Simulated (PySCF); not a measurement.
The scaffold formyl-X carries different groups X. All species are isolated molecules in the gas phase. One relaxed conformer stands for each flexible species; it need not be the lowest. Strings in code marks are SMILES.

The four lowest singlet excitations (Tamm–Dancoff). The numbers are results of PySCF 2.14.0 with M06-2X/def2-TZVP // B3LYP-D3(BJ)/def2-TZVP, not measurements. Excitations are Tamm–Dancoff values on a coarser integration grid. The basis has no diffuse functions, so Rydberg states are missing or too high.

```
state  energy (eV)  wavelength (nm)  oscillator strength
-----  -----------  ---------------  -------------------
S1            5.74              216                0.001
S2            8.62              144                0.048
S3            9.18              135                0.003
S4            9.42              132                0.000
```

Question: Say which member gives these states.
A. `O=CO` (O–C–O–H torsion 0°)
B. `CC(C)C=O` (C–C–C–O torsion 119°)
C. `CN(C)C=O` (C–N–C–O torsion 0°)
D. `O=CC(F)F` (O–C–C–F torsion 122°)

Answer: A, `O=CO` (O–C–O–H torsion 0°)
